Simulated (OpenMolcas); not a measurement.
# doublet CN, step by step

Wanted: the energy (UHF/STO-3G), then the energy (CASSCF(5,5)/STO-3G), then a single-point energy (CASPT2(5,5)/STO-3G), then a single-point energy (NEVPT2(5,5)/STO-3G), then the energy (MRCI(5,5)/STO-3G) of doublet CN. 

The calculation is run with OpenMolcas 26.06.

**1. Starting point**

The species is CN (2 atoms), typed as a doublet with charge 0. SMILES of the parent species: `[C-]#N`. Geometry: relaxed at PBE0-D4/def2-TZVPD. That shape belongs to the parent species and isn't relaxed for this state.

Bond lengths: C1–N2 1.170 Å.

**2. The energy at UHF/STO-3G (run 1)**

The input, step1.input:

```
&gateway
baslib=$CurrDir
coord
2
bohr
C      0.94429614    -0.30556871     0.48622653
N     -0.94429614     0.30556871    -0.48622653
basis=STO-3G
group=NoSym
&seward
&scf
uhf
spin=2
scramble=0.25
prorbitals=1 1
```

The basis set STO-3G is read from a file made from the Basis Set Exchange's data (not shown).

The run is started by

```
$ export MOLCAS_MEM=1860
$ pymolcas step1.input > step1.log
```

The program printed:

```text
--- Start Module: gateway ---

                                              &GATEWAY

                       available to each process: 1.9 GB of memory, 1 thread

 Basis Set     1 Label: C.STO-3G
 Basis set is read from library:.
 basistype.tbl is not found

 Basis Set     2 Label: N.STO-3G
 Basis set is read from library:.
 basistype.tbl is not found

++    Symmetry information:
      ---------------------

                    Character Table for C1

                             E
                    a        1  x, y, xy, Rz, z, xz, Ry, yz, Rx, I
--

++    Basis set information:
      ----------------------

      Basis set label: C.STO-3G.........

[... 84 lines left out ...]
      Nuclear repulsion energy =   19.00095639
[... 44 lines left out ...]
                               UHF SCF        iterations: Energy and convergence statistics
[... 28 lines left out ...]
 *                                             SCF/KS-DFT Program, Final results                                             *
[... 66 lines left out ...]
      Title: Natural orbitals
[... 7 lines left out ...]
--

++    Molecular properties:
      ---------------------

      Charge (e):
                      =   -0.0000
      Dipole Moment (debye):
      Origin of the operator (angstrom)=   -0.0385    0.0125   -0.0198
                   X=  1.6185E+00               Y= -5.2375E-01               Z=  8.3338E-01           Total=  1.8943E+00
      Quadrupole Moment (debye*angstrom):
      Origin of the operator (angstrom)=   -0.0385    0.0125   -0.0198
                  XX= -9.7037E+00              XY=  7.3856E-02              XZ= -1.1752E-01              YY= -9.4993E+00
                  YZ=  3.8030E-02              ZZ= -9.5359E+00
      In traceless form (debye*angstrom)
                  XX= -1.8602E-01              XY=  1.1078E-01              XZ= -1.7628E-01              YY=  1.2047E-01
                  YZ=  5.7045E-02              ZZ=  6.5553E-02
--

--- Stop Module: scf /rc=_RC_ALL_IS_WELL_ ---

.##################.
.# Happy landing! #.
.##################.

    Timing: Wall=1.51 User=1.15 System=0.35
```

It took 1.7 s on 1 thread of Arm Neoverse V2, shared host; peak memory 0.37 GiB.

**3. The energy at CASSCF(5,5)/STO-3G (run 2)**

The input, step2.input:

```
&GATEWAY
BasLib=$CurrDir
Coord
2
bohr
C      0.94429614    -0.30556871     0.48622653
N     -0.94429614     0.30556871    -0.48622653
Basis=STO-3G
Group=NoSym
&SEWARD
&RASSCF
FileOrb=$CurrDir/step1.UnaOrb
Spin=2
Nactel=5 0 0
Inactive=4
Ras2=5
OrbListing=Nothing
OrbAppear=Compact
```

The basis set STO-3G is read from a file made from the Basis Set Exchange's data (not shown).

The run is started by

```
$ export MOLCAS_MEM=1860
$ pymolcas step2.input > step2.log
```

The program printed:

```text
--- Start Module: gateway ---

                                              &GATEWAY

                       available to each process: 1.9 GB of memory, 1 thread

 Basis Set     1 Label: C.STO-3G
 Basis set is read from library:.
 basistype.tbl is not found

 Basis Set     2 Label: N.STO-3G
 Basis set is read from library:.
 basistype.tbl is not found

++    Symmetry information:
      ---------------------

                    Character Table for C1

                             E
                    a        1  x, y, xy, Rz, z, xz, Ry, yz, Rx, I
--

++    Basis set information:
      ----------------------

      Basis set label: C.STO-3G.........

[... 84 lines left out ...]
      Nuclear repulsion energy =   19.00095639
[... 77 lines left out ...]
      Convergence after  8 iterations
[... 11 lines left out ...]
      energy=     -91.109180
[... 11 lines left out ...]
      *                                                    Final results                                                     *
[... 16 lines left out ...]
      Final state energy(ies):
[... 32 lines left out ...]
      Dipole Moment (debye):
[... 11 lines left out ...]
      Mulliken spin population analysis for root number:  1
      ---------------------------------------------------

++    Molecular charges:
      ------------------

      Mulliken spin population per centre
      ---------------------------

                C1      N2
      Total    1.1792 -0.1792

      Total electronic spin=    1.000000
--

      Average orbitals are written to the RASORB file
      Natural orbitals for root   1 are written to the RASORB.1 file
      Spin density orbitals for root   1 are written to the SPDORB.1 file

--- Stop Module: rasscf /rc=_RC_ALL_IS_WELL_ ---

.##################.
.# Happy landing! #.
.##################.

    Timing: Wall=1.37 User=1.02 System=0.34
```

Wall time 1.6 s (1 thread of Arm Neoverse V2, shared host); peak memory 0.37 GiB.

**4. The energy at CASPT2(5,5)/STO-3G (run 3)**

The input, step3.input:

```
* CN CASPT2

&GATEWAY
  BASLIB = $CurrDir
  COORD
  2
  bohr
  C      0.94429614    -0.30556871     0.48622653
  N     -0.94429614     0.30556871    -0.48622653
  BASIS = STO-3G
  GROUP = NoSym

&SEWARD

&RASSCF
  FILEORB = $CurrDir/step2.RasOrb
  SPIN = 2
  NACTEL = 5 0 0
  INACTIVE = 4
  RAS2 = 5
  ORBLISTING = Nothing
  ORBAPPEAR = Compact

&CASPT2
  IMAGINARY = 0.1
  FROZEN = 2
```

The basis set STO-3G is read from a file made from the Basis Set Exchange's data (not shown).

The run is started by

```
$ export MOLCAS_MEM=1860
$ pymolcas step3.input > step3.log
```

The program printed:

```text
--- Start Module: gateway ---

                                              &GATEWAY

                       available to each process: 1.9 GB of memory, 1 thread

 Basis Set     1 Label: C.STO-3G
 Basis set is read from library:.
 basistype.tbl is not found

 Basis Set     2 Label: N.STO-3G
 Basis set is read from library:.
 basistype.tbl is not found

++    Symmetry information:
      ---------------------

                    Character Table for C1

                             E
                    a        1  x, y, xy, Rz, z, xz, Ry, yz, Rx, I
--

++    Basis set information:
      ----------------------

      Basis set label: C.STO-3G.........

[... 84 lines left out ...]
      Nuclear repulsion energy =   19.00095639
[... 84 lines left out ...]
      Note: transformation to natural orbitals
[... 4 lines left out ...]
      conf/sym  11111     Coeff  Weight
[... 13 lines left out ...]
++    Final optimization conditions:
[... 16 lines left out ...]
::    RASSCF root number  1 Total energy:    -91.10917981
[... 57 lines left out ...]
      Natural orbitals for root   1 are written to the RASORB.1 file
[... 53 lines left out ...]
      Imaginary shift                            0.10
[... 11 lines left out ...]
++ CASPT2 computation for group   1

********************************************************************************
 Multi-State initialization phase begins for group   1
--------------------------------------------------------------------------------
********************************************************************************
 Compute H0 matrices for state    1
--------------------------------------------------------------------------------
--------------------------------------------------------------------------------
 H0 matrices have been computed.

********************************************************************************
  CASPT2 EQUATION SOLUTION
--------------------------------------------------------------------------------
 Invalid disk address                    -8
 I/O error in DaFile_checkarg
 Unit =                    45

--- Stop Module: caspt2 /rc=-6 ---

.########################.
.# Non-zero return code #.
.########################.

    Timing: Wall=1.40 User=1.03 System=0.36
```

Run time: 1.6 s. Hardware: 1 thread of Arm Neoverse V2, shared host; peak memory 0.37 GiB.

The program stopped with an error.

**5. The energy at NEVPT2(5,5)/STO-3G (run 4)**

The input, step4.inp:

```
&GATEWAY
  BasLib=$CurrDir
  Coord
  2
  bohr
  C      0.94429614    -0.30556871     0.48622653
  N     -0.94429614     0.30556871    -0.48622653
  Basis=STO-3G
  Group=NoSym

&SEWARD

&RASSCF
  FileOrb=$CurrDir/step2.RasOrb
  Spin=2
  Nactel=5 0 0
  Inactive=4
  Ras2=5
  OrbListing=Nothing
  OrbAppear=Compact

&CASPT2
  SC-NEVPT2
  Frozen=2
```

The basis set STO-3G is read from a file made from the Basis Set Exchange's data (not shown).

The run is started by

```
$ export MOLCAS_MEM=1860
$ pymolcas step4.inp > step4.log
```

The program printed:

```text
--- Start Module: gateway ---

                                              &GATEWAY

                       available to each process: 1.9 GB of memory, 1 thread

 Basis Set     1 Label: C.STO-3G
 Basis set is read from library:.
 basistype.tbl is not found

 Basis Set     2 Label: N.STO-3G
 Basis set is read from library:.
 basistype.tbl is not found

++    Symmetry information:
      ---------------------

                    Character Table for C1

                             E
                    a        1  x, y, xy, Rz, z, xz, Ry, yz, Rx, I
--

++    Basis set information:
      ----------------------

      Basis set label: C.STO-3G.........

[... 169 lines left out ...]
      Note: transformation to natural orbitals
[... 11 lines left out ...]
      Natural orbitals and occupation numbers for root  1
[... 20 lines left out ...]
      Final state energy(ies):
[... 60 lines left out ...]
      Natural orbitals for root   1 are written to the RASORB.1 file
[... 75 lines left out ...]
 Compute H0 matrices for state    1
[... 22 lines left out ...]
      Reference weight:           0.98117
[... 6 lines left out ...]
  FINAL SC-NEVPT2 RESULT:

      Reference energy:         -91.1091798116
      E2 (Non-variational):      -0.0406598347
      E2 (Variational):          -0.0406598347
      Total energy:             -91.1498396463
      Residual norm:              0.0000000000
      Reference weight:           0.98293

      Contributions to the SC-NEVPT2 correlation energy
      Active & Virtual only:         -0.0037808045
      One Inactive Excited:          -0.0286984394
      Two Inactive Excited:          -0.0081805908

   (Skip denominator check etc. with SC-NEVPT2 wavefunction)

   (Skipping property calculation,
    use PROP keyword to activate)
--

  Total SC-NEVPT2 energies:
::    SC-NEVPT2 Root  1     Total energy:    -91.14983965

  A NEW JOBIPH FILE NAMED 'JOBMIX' IS PREPARED.
********************************************************************************
--- Stop Module: caspt2 /rc=_RC_ALL_IS_WELL_ ---

.##################.
.# Happy landing! #.
.##################.

    Timing: Wall=1.41 User=1.06 System=0.34
```

It took 1.6 s on 1 thread of Arm Neoverse V2, shared host; peak memory 0.37 GiB.

**6. A single-point energy at MRCI(5,5)/STO-3G (run 5)**

The input, step5.inp:

```
&GATEWAY
BasLib=$CurrDir
Coord
2
bohr
C      0.94429614    -0.30556871     0.48622653
N     -0.94429614     0.30556871    -0.48622653
Basis=STO-3G
Group=NoSym
&SEWARD
&RASSCF
FileOrb=$CurrDir/step2.RasOrb
Spin=2
Nactel=5 0 0
Inactive=4
Ras2=5
OrbListing=Nothing
OrbAppear=Compact
&MOTRA
LumOrb
Frozen=2
&GUGA
Electrons=9
Spin=2
Inactive=2
Active=5
CIAll=1
&MRCI
SDCI
```

The basis set STO-3G is read from a file made from the Basis Set Exchange's data (not shown).

The run is started by

```
$ export MOLCAS_MEM=1860
$ pymolcas step5.inp > step5.log
```

The program printed:

```text
--- Start Module: gateway ---

                                              &GATEWAY

                       available to each process: 1.9 GB of memory, 1 thread

 Basis Set     1 Label: C.STO-3G
 Basis set is read from library:.
 basistype.tbl is not found

 Basis Set     2 Label: N.STO-3G
 Basis set is read from library:.
 basistype.tbl is not found

++    Symmetry information:
      ---------------------

                    Character Table for C1

                             E
                    a        1  x, y, xy, Rz, z, xz, Ry, yz, Rx, I
--

++    Basis set information:
      ----------------------

      Basis set label: C.STO-3G.........

[... 172 lines left out ...]
      printout of CI-coefficients larger than  0.05 for root  1
[... 15 lines left out ...]
++    Final optimization conditions:
[... 46 lines left out ...]
      Dipole Moment (debye):
[... 231 lines left out ...]
      Nuclear repulsion energy =   19.00095639
[... 249 lines left out ...]
               FINAL RESULTS FOR STATE NR   1
[... 6 lines left out ...]
               CORRECTED ENERGY:   -91.17898550
[... 68 lines left out ...]
  CI State   1     Total energy:    -91.17170832     QDav:     -0.00727719     QACPF:     -0.00551734
[... 144 lines left out ...]
    PROPERTY :ONEHAM     COMPONENT:   1
     GAUGE ORIGIN:      0.00000000      0.00000000      0.00000000
             ROOT:       1
       ELECTRONIC:   -161.10170481
          NUCLEAR:     19.00095639
            TOTAL:   -142.10074842

    PROPERTY :ONEHAM 0   COMPONENT:   1
     GAUGE ORIGIN:      0.00000000      0.00000000      0.00000000
             ROOT:       1
       ELECTRONIC:   -161.10170481
          NUCLEAR:     19.00095639
            TOTAL:   -142.10074842

    PROPERTY :FCKINT     COMPONENT:   1
     GAUGE ORIGIN:      0.00000000      0.00000000      0.00000000
             ROOT:       1
       ELECTRONIC:    -61.52957063
          NUCLEAR:      0.00000000
            TOTAL:    -61.52957063

--- Stop Module: mrci /rc=_RC_ALL_IS_WELL_ ---

.##################.
.# Happy landing! #.
.##################.

    Timing: Wall=1.98 User=1.37 System=0.59
```

It took 2.2 s on 1 thread of Arm Neoverse V2, shared host; peak memory 0.37 GiB.

**7. Summary of results**

| quantity | value |
| --- | --- |
| run 1, UHF/STO-3G: total energy | -91.02098 Eh |
| run 1, UHF/STO-3G: dipole moment | 1.89 D |
| run 1, UHF/STO-3G: HOMO energy (highest over α and β) | -12.57 eV |
| run 1, UHF/STO-3G: LUMO energy (lowest over α and β) | 3.69 eV |
| run 1, UHF/STO-3G: ⟨S²⟩ | 1.263 |
| run 2, CASSCF(5,5)/STO-3G: total energy | -91.10918 Eh |
| run 2, CASSCF(5,5)/STO-3G: dipole moment (CASSCF density) | 1.86 D |
| run 4, NEVPT2(5,5)/STO-3G: total energy | -91.14984 Eh |
| run 4, NEVPT2(5,5)/STO-3G: dipole moment (CASSCF density) | 1.86 D |
| run 5, MRCI(5,5)/STO-3G: total energy | -91.17171 Eh |
| run 5, MRCI(5,5)/STO-3G: dipole moment (CASSCF density) | 1.86 D |
| run 3, CASPT2(5,5)/STO-3G | no result (crashed) |

**Reading.** ⟨S²⟩ (run 1, UHF/STO-3G) is 1.26 where a pure doublet has 0.75: the reference is spin-contaminated. 1 of the 5 runs gave no usable result.
